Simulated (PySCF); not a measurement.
Structure with atom numbers: `[F:1]/[CH:2]=[CH:3]/[CH:4]1[CH2:5][CH2:6]1`. Each H is labelled by its parent atom. Ha(C5), Ha(C6) are cis to C3 on the ring; Hb(C5), Hb(C6) are trans to C3 on the ring.

Geometry: PBE0-D3(BJ)/def2-SVP; GIAO absolute shieldings from PySCF, gas phase, non-relativistic, averaged over equivalent atoms.

At PBE0/pcSseg-0 (68 basis functions, 5.4 s wall time on 1 thread of an Arm Neoverse V1, shared host):
| atoms | σ (ppm) |
| --- | --- |
| F1 | 305.8 |
| C2 | 29.8 |
| C3 | 65.6 |
| C5/C6 | 177.2 |
| C4 | 186.7 |
| H(C2) | 26.40 |
| H(C3) | 27.13 |
| Hb(C5)/Hb(C6) | 31.55 |
| H(C4) | 31.94 |
| Ha(C5)/Ha(C6) | 32.17 |

Problem. Predict the values at mPW1PW91/pcSseg-1 on the same geometry.

Solution. 
```
        atoms  σ at mPW1PW91/pcSseg-1  change
           F1                   310.6    +4.8
           C2                    28.6    -1.2
           C3                    61.8    -3.8
        C5/C6                   167.7    -9.5
           C4                   176.6   -10.1
        H(C2)                   25.07   -1.33
        H(C3)                   25.27   -1.86
Hb(C5)/Hb(C6)                   30.35   -1.20
        H(C4)                   30.55   -1.39
Ha(C5)/Ha(C6)                   30.97   -1.20
```

The largest change is at C4 (three-membered-ring carbon). Cost: 137 basis functions, 11 s wall time on 1 thread of an Arm Neoverse V1, shared host. The order of the carbon signals is the same at both levels.
